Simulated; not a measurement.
The structure below was handed to an optimiser as a first guess. [hydrogen peroxide]+ (intended: bonds O1–O2, O1–H3, O2–H4), every atom displaced at random, sigma 0.40 A.

```xyz
4

O     -0.2878    -0.0450     0.4611
O      0.4054     0.4524    -0.2603
H     -1.3382    -0.5061    -0.8608
H      1.2206     0.0987     0.6600
```
Charge +1, spin multiplicity 2.

Level of theory: r2SCAN/def2-TZVP, unrestricted.

After 8 energy evaluations the energy has fallen by 141.6 kcal/mol and the intended bonds are there. Against the start: Newly counted as bonds: O1–H3 (1.75 → 1.00 Å), O2–H4 (1.28 → 1.00 Å). The end point (C2h): minimum.

Final geometry:
```xyz
4

O     -0.5263    -0.3451     0.1872
O      0.5263     0.3450    -0.1872
H     -1.1487    -0.2706    -0.5893
H      1.1487     0.2706     0.5893
```

At the end point <S²> = 0.75. Bonds are judged by distance (1.2 times the sum of covalent radii, 1.32 for bridging hydrogen, 1.5 where pieces are held stiffly; atoms across a flat four-ring of two O, N, S or halogen bridges, and doubly bridged s-block atoms, are not joined).
